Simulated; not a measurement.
Input

```yaml
crystal:
  lattice:
    - [-1.9947766304, 1.9990040592, 1.6112908902]
    - [1.9990040592, -1.9947766304, 1.6112908902]
    - [1.9938239625, 1.9938239625, -1.6061665363]
  atoms:
    - { symbol: Pa, position: [0.0, 0.0, 0.0] }
hamiltonian:
  xc: lda
  pseudopotentials:
    kind: paw_fr
    paw:
      Pa: "pseudopotentials/Pa.paw"
basis:
  ecutwfc: 420
  fft_grid_basis: typed
kpoints:
  mp_grid: { grid: [12, 12, 11], shift: [0, 0, 0] }
magnetization:
  noncollinear: true
  spin_orbit: true
scf:
  occupations: { method: fermi_dirac, width: 0.1 }
```

and its output:

```
Warning: the record states the generating functional pbe (its physics header spells it `PBE`), which answers neither for hamiltonian.xc's functional nor for the lda family's — results may be inconsistent (PPs are generated against a specific XC)
band count auto-derived: 32 (N_el = 13.0; filled up to band 13; 22 by the electrons, moments and atoms)
Engine: dft, aarch64-unknown-linux-gnu
Pseudopotentials: kind: paw_fr
Pseudopotential: Pa, paw_fr, valence charge 13, recommended cutoff 420 eV (normal) 
Functional definition: SPW92
  exchange = slater_x
  correlation = pw_c
non-collinear run that drives no moment, with spin-orbit: no starting moment large enough to seed its density (crystal.atoms[].spin), no starting occupations that ask for one, no magnetisation constraint and no magnetic field, so the semilocal B_xc is pinned to zero
Crystal: 1 atoms, lattice volume = 25.688 Å³
Basis set: ecut = 420 eV, 521 PW (Γ)
Bands: 32, of which v1, the nominal top of the filled ones, is band 13 counted from 1 (12 counted from 0)
Symmetry: 4 space group operations + 4 with time reversal
Magnetic group: BNS 12.59 (UNI 66), of the structure as read, at distance tolerance 3.0e-5 Å
k-points: 433 of 1584
Projection manifold: j_resolved (fully-relativistic pseudo-atomic orbitals)
Non-local potential: Pa, projectors of the file, l = 0: 3, l = 1: 4, l = 2: 4, l = 3: 6
PAW form: soft (Blöchl's): semilocal exchange-correlation on the pseudo side does not see the compensation charge
PAW frozen core: Pa, regenerated for the run's functional, and the local potential with it (the file was generated under x = pbe(κ = 0.804, μ = 0.2195149727645171), c = pbe(β = 0.06672455060314922))
PAW one-centre angular grid: Pa, 590 points (default); XC on 64 Gauss nodes
Initial density: superposition of atomic densities (chi_scale 0.1, normalization cell)
Initial wavefunctions: pseudopotential atomic-orbital guess
Functional: x = slater, c = lda
SCF iter   1: F=—  HF=-13354.581744 eV  |F-HF|=—  |Δ(HF+E_count)|=         —  Δρ=7.31e-2  dr2=1.69e0  dr2_m=0.00e0 (ungated)  ethr=3.10e-3  |M|=0.00e0 ∫|m|=0.00e0 μB  |m|>n=0.0e0 m-floor=0.0e0 τ_xc=0.0e0  β_m=0.30  ⟨swp⟩=6.0  Hψ=36120  notcnv=0  defer=134
SCF iter   2: F=—  HF=-13354.277954 eV  |F-HF|=—  |Δ(HF+E_count)|=   3.04e-1  Δρ=4.59e-2  dr2=6.77e-1  dr2_m=0.00e0 (ungated)  ethr=3.10e-3  |M|=0.00e0 ∫|m|=0.00e0 μB  |m|>n=0.0e0 m-floor=0.0e0 τ_xc=0.0e0  β_m=0.53  ⟨swp⟩=2.3  Hψ=12205  notcnv=0  defer=1440
SCF iter   3: F=—  HF=-13354.074356 eV  |F-HF|=—  |Δ(HF+E_count)|=   2.04e-1  Δρ=1.33e-2  dr2=4.06e-2  dr2_m=0.00e0 (ungated)  ethr=3.10e-3  |M|=0.00e0 ∫|m|=0.00e0 μB  |m|>n=0.0e0 m-floor=0.0e0 τ_xc=0.0e0  β_m=0.72  ⟨swp⟩=2.3  Hψ=12262  notcnv=0  defer=1440
SCF iter   4: F=—  HF=-13354.079904 eV  |F-HF|=—  |Δ(HF+E_count)|=   5.55e-3  Δρ=5.19e-3  dr2=8.09e-3  dr2_m=0.00e0 (ungated)  ethr=3.13e-4  |M|=0.00e0 ∫|m|=0.00e0 μB  |m|>n=0.0e0 m-floor=0.0e0 τ_xc=0.0e0  β_m=0.66  ⟨swp⟩=2.2  Hψ=12974  notcnv=0  defer=1278
SCF iter   5: F=—  HF=-13354.077809 eV  |F-HF|=—  |Δ(HF+E_count)|=   2.09e-3  Δρ=1.33e-3  dr2=5.29e-4  dr2_m=0.00e0 (ungated)  ethr=6.22e-5  |M|=0.00e0 ∫|m|=0.00e0 μB  |m|>n=0.0e0 m-floor=0.0e0 τ_xc=0.0e0  β_m=0.70  ⟨swp⟩=1.7  Hψ=7393  notcnv=0  defer=1266
SCF iter   6: F=—  HF=-13354.077677 eV  |F-HF|=—  |Δ(HF+E_count)|=   1.32e-4  Δρ=9.85e-5  dr2=2.17e-6  dr2_m=0.00e0 (ungated)  ethr=4.07e-6  |M|=0.00e0 ∫|m|=0.00e0 μB  |m|>n=0.0e0 m-floor=0.0e0 τ_xc=0.0e0  β_m=0.67  ⟨swp⟩=2.5  Hψ=9254  notcnv=0  defer=1266
SCF iter   7: F=—  HF=-13354.077677 eV  |F-HF|=—  |Δ(HF+E_count)|=   2.37e-7  Δρ=2.53e-5  dr2=1.40e-7  dr2_m=0.00e0 (ungated)  ethr=1.67e-8  |M|=0.00e0 ∫|m|=0.00e0 μB  |m|>n=0.0e0 m-floor=0.0e0 τ_xc=0.0e0  β_m=0.71  ⟨swp⟩=2.5  Hψ=10108  notcnv=0  defer=1266
SCF iter   8: F=-13354.077677 eV  HF=-13354.077677 eV  |F-HF|=1.86e-8  |Δ(HF+E_count)|=   1.07e-8  Δρ=9.09e-6  dr2=2.22e-8  dr2_m=0.00e0 (ungated)  ethr=7.69e-10  |M|=0.00e0 ∫|m|=0.00e0 μB  |m|>n=0.0e0 m-floor=0.0e0 τ_xc=0.0e0  ⟨swp⟩=2.0  Hψ=11475  notcnv=0
SCF 1 converged in 8 iterations: F = -13354.077677 eV  dr2 = 2.22e-8
SCF converged after 8 iterations
Magnetization: |M| = 0.0000 μB,  M = (+0.0000, +0.0000, +0.0000) μB
Absolute magnetization: 0.0000 μB (∫|m|)
  site 0: m = (+0.0000, +0.0000, +0.0000) μB, |m| = 0.0000 μB  (R = 1.33 Å)
Free energy (F): -13354.077677 eV
Harris-Foulkes:  -13354.077677 eV  (|F-HF|=1.86e-8)
Internal energy: -13353.994677 eV  (E = F + TS)
E sigma→0 (E₀):  -13354.036177 eV
Entropy (-TS):   -0.083001 eV (-83.001 meV/atom)
Fermi energy:    19.197986 eV
--- Per-component energies (eV) ---
  E_band       = 46.312890
  E_kinetic    = 250.249741
  E_local      = -307.135745  (includes V_loc(G=0)·N_el)
  E_nonlocal   = 192.467225
  E_hartree    = 98.176813
  E_xc         = -234.442575
  E_vxc        = -179.551407  (∫ρ·V_xc dr)
  E_paw        = -12164.816867  (= ΣΔE_a)
  E_vpaw       = -106.073308  (= ΣTr[D̂ρ^β])
  E_aug_tail   = 0.000004  (compensation charges beyond the density's cutoff)
  E_ewald      = -1188.757705
  E_core_change = 0.264433  (= ΣΔE_core)
  E_smearing   = -0.083001  (= −TS)
  E_closure    = 0.000000  (closes the sum)
  Σ components = -13354.077677   (vs F -13354.077677, Δ=0.00e0)
```

Time and hardware: the run behind this took 18 s on 4 threads (processor not recorded). The program was a development build.
